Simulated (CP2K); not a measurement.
**CF2 (SMILES F[C]F) at revPBE-D3(BJ)/TZV2P-MOLOPT-PBE-GTH (core potential)**

What is the vertical singlet–triplet gap of CF2 at revPBE-D3(BJ)/TZV2P-MOLOPT-PBE-GTH (core potential)? 

The calculation is run with CP2K 2026.2.

1 further run of the same task is left out (set aside as unsound or not needed).

### Step 1. The molecule

CF2: 3 atoms, total charge 0, spin state singlet. SMILES: `F[C]F`. The coordinates come from a PBE0-D4/def2-TZVP relaxation.

Bond lengths: F1–C2 1.296 Å, C2–F3 1.296 Å. Angles: F1–C2–F3 104.7°.

### Step 2. The energy at revPBE-D3(BJ)/TZV2P-MOLOPT-PBE-GTH (core potential)

The input, run.inp:

```
&GLOBAL
    PROJECT_NAME run
    RUN_TYPE ENERGY
    PRINT_LEVEL MEDIUM
&END

&FORCE_EVAL
    METHOD QS
    &DFT
        BASIS_SET_FILE_NAME BASIS_MOLOPT_UZH
        POTENTIAL_FILE_NAME POTENTIAL_UZH
        CHARGE 0
        MULTIPLICITY 1
        &QS
            METHOD GPW
            EPS_DEFAULT 1.0E-10
        &END
        &MGRID
            CUTOFF 400
            REL_CUTOFF 50
            NGRIDS 4
        &END
        # isolated system
        &POISSON
            PERIODIC NONE
            POISSON_SOLVER MULTIPOLE
        &END
        # SCF settings
        &SCF
            SCF_GUESS ATOMIC
            EPS_SCF 1.0E-06
            MAX_SCF 40
            &OT ON
                MINIMIZER CG
                PRECONDITIONER FULL_ALL
            &END
            &OUTER_SCF
                EPS_SCF 1.0E-06
                MAX_SCF 5
            &END
        &END
        # functional
        &XC
            &XC_FUNCTIONAL
                &PBE
                    PARAMETRIZATION REVPBE
                &END
            &END
            &VDW_POTENTIAL
                POTENTIAL_TYPE PAIR_POTENTIAL
                &PAIR_POTENTIAL
                    TYPE DFTD3(BJ)
                    PARAMETER_FILE_NAME dftd3.dat
                    REFERENCE_FUNCTIONAL revPBE
                    R_CUTOFF 15
                &END
            &END
        &END
        # extra output
        &PRINT
            &MOMENTS
                PERIODIC F
                REFERENCE COM
                MAX_MOMENT 1
            &END
            &MO_CUBES
                NLUMO 5
                NHOMO -1
                WRITE_CUBE F
            &END
            &HIRSHFELD OFF
            &END
        &END
    &END
    &SUBSYS
        # box in angstrom
        &CELL
            ABC [angstrom] 8.1 8.6 7.7
            PERIODIC NONE
        &END
        &COORD
            F      4.524460     5.112150     4.219175
            C      4.590490     3.822220     4.112725
            F      3.509510     3.487850     3.480825
        &END
        &KIND F
            BASIS_SET TZV2P-MOLOPT-PBE-GTH-q7
            POTENTIAL GTH-PBE-q7
        &END
        &KIND C
            BASIS_SET TZV2P-MOLOPT-PBE-GTH-q4
            POTENTIAL GTH-PBE-q4
        &END
    &END
&END
```

On the command line:

```bash
$ OMP_NUM_THREADS=1 cp2k.psmp -i run.inp > run.out 2>&1
```

Log:

```text
CP2K| version string:                                       CP2K version 2026.2
[...]
 GLOBAL| Method name                                                        CP2K
[...]
 GLOBAL| Run type                                                         ENERGY
[...]
 DFT| Spin restricted Kohn-Sham (RKS) calculation                            RKS
 DFT| Multiplicity                                                             1
[...]
 DFT| Charge                                                                   0
[...]
 FUNCTIONAL| PBE:
[...]
 QS| Method:                                                                 GPW
[...]
 QS| Density cutoff [a.u.]:                                                200.0
[...]
 QS| Relative density cutoff [a.u.]:                                        25.0
[...]
                             - Atoms:                                          3
[...]
                             - Spherical basis functions:                     87
[...]
 Number of electrons:                                                         18
[...]
     1 OT CG       0.15E+00    0.5     0.23185872       -51.6536802555 -5.17E+01
[...]
    25 OT CG       0.64E-01    0.5     0.00000089       -54.1315413517 -7.27E-11
  *** SCF run converged in    25 steps ***
[...]
  Overlap energy of the core charge distribution:               0.00000002302427
  Self energy of the core charge distribution:               -142.03827519176241
  Core Hamiltonian energy:                                     40.19581438941100
  Hartree energy:                                              58.70914607217600
  Exchange-correlation energy:                                -10.99631689076106
  Dispersion energy:                                           -0.00190975381153
  Total energy:                                               -54.13154135172375
[...]
                     Mulliken Population Analysis
 #  Atom  Element  Kind  Atomic population                           Net charge
       1     F        1          7.180243                             -0.180243
       2     C        2          3.639387                              0.360613
       3     F        1          7.180370                             -0.180370
 # Total charge                             18.000000                  0.000000
[...]
  Dipole moment [Debye]
    X= -0.6051650E+00 Y=  0.5016995E+00 Z= -0.2783916E+00  Total=      0.8339238
[...]
 WARNING : did not converge in ot_eigensolver
 number of iterations          299  exceeded maximum
 current gradient / target gradient   4.0319023762643155E-004  /    1.0000000000000001E-005
[...]
 HOMO - LUMO gap [eV] :    3.613166
 ENERGY| Total FORCE_EVAL ( QS ) energy [hartree]            -54.131541351723747
[...]
```

Wall time 22 s (1 thread of Arm Neoverse V2, shared host); peak memory 0.51 GiB.

### Step 3. The triplet at the same level

The input, run.inp:

```
&GLOBAL
    PROJECT_NAME run
    RUN_TYPE ENERGY
    PRINT_LEVEL MEDIUM
&END GLOBAL

&FORCE_EVAL
    METHOD Quickstep
    &DFT
        BASIS_SET_FILE_NAME BASIS_MOLOPT_UZH
        POTENTIAL_FILE_NAME POTENTIAL_UZH
        MULTIPLICITY 3
        UKS T
        &QS
            METHOD GPW
            EPS_DEFAULT 1.0E-10
        &END QS
        &MGRID
            CUTOFF 400
            REL_CUTOFF 50
            NGRIDS 4
        &END MGRID
        &POISSON
            PERIODIC NONE
            POISSON_SOLVER MULTIPOLE
        &END POISSON
        &SCF
            SCF_GUESS ATOMIC
            EPS_SCF 1.0E-05
            MAX_SCF 40
            &OT
                MINIMIZER DIIS
                PRECONDITIONER FULL_ALL
            &END OT
            &OUTER_SCF
                EPS_SCF 1.0E-05
                MAX_SCF 2
            &END OUTER_SCF
        &END SCF
        &XC
            &XC_FUNCTIONAL
                &PBE
                    PARAMETRIZATION REVPBE
                &END PBE
            &END XC_FUNCTIONAL
            &VDW_POTENTIAL
                POTENTIAL_TYPE PAIR_POTENTIAL
                &PAIR_POTENTIAL
                    TYPE DFTD3(BJ)
                    PARAMETER_FILE_NAME dftd3.dat
                    REFERENCE_FUNCTIONAL revPBE
                    R_CUTOFF 15
                &END PAIR_POTENTIAL
            &END VDW_POTENTIAL
        &END XC
        &PRINT
            &MOMENTS
                PERIODIC F
                REFERENCE COM
                MAX_MOMENT 1
            &END MOMENTS
            &MO_CUBES
                NLUMO 2
                NHOMO -1
                WRITE_CUBE F
            &END MO_CUBES
            &HIRSHFELD OFF
            &END HIRSHFELD
        &END PRINT
    &END DFT
    &SUBSYS
        &CELL
            ABC 8.1 8.6 7.7
            PERIODIC NONE
        &END CELL
        &COORD
            F      0.316310     0.971410     0.281600
            C      0.382340    -0.318520     0.175150
            F     -0.698640    -0.652890    -0.456750
        &END COORD
        &TOPOLOGY
            &CENTER_COORDINATES
            &END CENTER_COORDINATES
        &END TOPOLOGY
        &KIND F
            BASIS_SET TZV2P-MOLOPT-PBE-GTH-q7
            POTENTIAL GTH-PBE-q7
        &END KIND
        &KIND C
            BASIS_SET TZV2P-MOLOPT-PBE-GTH-q4
            POTENTIAL GTH-PBE-q4
        &END KIND
    &END SUBSYS
&END FORCE_EVAL
```

On the command line:

```bash
$ OMP_NUM_THREADS=1 cp2k.psmp run.inp > run.out
```

Log:

```text
CP2K| version string:                                       CP2K version 2026.2
[...]
 GLOBAL| Method name                                                        CP2K
[...]
 GLOBAL| Run type                                                         ENERGY
[...]
 DFT| Spin unrestricted (spin-polarized) Kohn-Sham calculation               UKS
 DFT| Multiplicity                                                             3
[...]
 DFT| Charge                                                                   0
[...]
 FUNCTIONAL| PBE:
[...]
 QS| Method:                                                                 GPW
[...]
 QS| Density cutoff [a.u.]:                                                200.0
[...]
 QS| Relative density cutoff [a.u.]:                                        25.0
[...]
                             - Atoms:                                          3
[...]
                             - Spherical basis functions:                     87
[...]
 Number of electrons:                                                         10
[...]
     1 OT DIIS     0.15E+00    0.8     0.11726369       -51.9419014584 -5.19E+01
[...]
    27 OT DIIS     0.15E+00    0.9     0.00000894       -54.0458313285 -1.07E-07
  *** SCF run converged in    27 steps ***
[...]
  Overlap energy of the core charge distribution:               0.00000002302427
  Self energy of the core charge distribution:               -142.03827519176241
  Core Hamiltonian energy:                                     40.52071155159643
  Hartree energy:                                              58.55547261733966
  Exchange-correlation energy:                                -11.08183057486434
  Dispersion energy:                                           -0.00190975381153
  Total energy:                                               -54.04583132847793
[...]
                     Mulliken Population Analysis
 #  Atom  Element  Kind  Atomic population (alpha,beta) Net charge  Spin moment
       1     F        1         3.686725     3.552728    -0.239453     0.133996
       2     C        2         2.626489     0.894788     0.478723     1.731701
       3     F        1         3.686786     3.552484    -0.239270     0.134302
 # Total charge and spin       10.000000     8.000000     0.000000     2.000000
[...]
  Dipole moment [Debye]
    X=  0.3759372E+00 Y= -0.3156299E+00 Z=  0.1717962E+00  Total=      0.5200625
[...]
 WARNING : did not converge in ot_eigensolver
 number of iterations          299  exceeded maximum
 current gradient / target gradient   1.1822879439711045E-004  /    1.0000000000000001E-005
[...]
 HOMO - LUMO gap [eV] :    4.946069
 ENERGY| Total FORCE_EVAL ( QS ) energy [hartree]            -54.045831328477931
[...]
```

Run time: 26 s. Hardware: 1 thread of Arm Neoverse V2, shared host; peak memory 0.62 GiB.

### Step 4. Results

At revPBE-D3(BJ)/TZV2P-MOLOPT-PBE-GTH (core potential):

| quantity | value |
| --- | --- |
| singlet: total energy | -54.13154 Eh |
| singlet: dipole moment | 0.83 D |
| singlet: HOMO energy | -6.96 eV |
| singlet: LUMO energy | -3.35 eV |
| singlet: HOMO–LUMO gap | 3.61 eV |
| singlet: dispersion energy | -5.01 kJ/mol |
| triplet: total energy | -54.04583 Eh |
| triplet: dipole moment | 0.52 D |
| triplet: HOMO energy (highest over α and β) | -4.43 eV |
| triplet: dispersion energy | -5.01 kJ/mol |
| triplet: ⟨S²⟩ | 2.004 |
| vertical energy of the triplet above the singlet | 2.332 eV |

In words: At this shape the triplet lies 2.33 eV (54 kcal/mol) above the singlet.
